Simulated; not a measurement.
Input:

Input:
```yaml
crystal:
  periodic: [false, false, false]
  atoms:
    - {symbol: C, position_ang: [0.04738605, -0.73399474, -0.76077700]}
    - {symbol: S, position_ang: [-0.05175946, -0.05642156, 0.82248580]}
    - {symbol: C, position_ang: [-0.02223317, 0.71256593, -0.86933753]}
    - {symbol: H, position_ang: [0.77601324, -1.44171845, -1.12765131]}
    - {symbol: H, position_ang: [0.86305124, 1.29896650, -1.09971049]}
    - {symbol: H, position_ang: [-0.96183053, 1.17406972, -1.15172393]}
basis:
  gaussian:
    orbitals: def2-TZVPD
hamiltonian:
  xc: {name: B97M-V}
magnetization: {spin_polarized: true, initial_magnetization: 1}
output: {forces: true}
```

Task: What final total energy does it print?

Result: -476.05802 Eh (B97M-V/def2-TZVPD). The basis has 147 functions.

It need not be the lowest isomer of its formula.
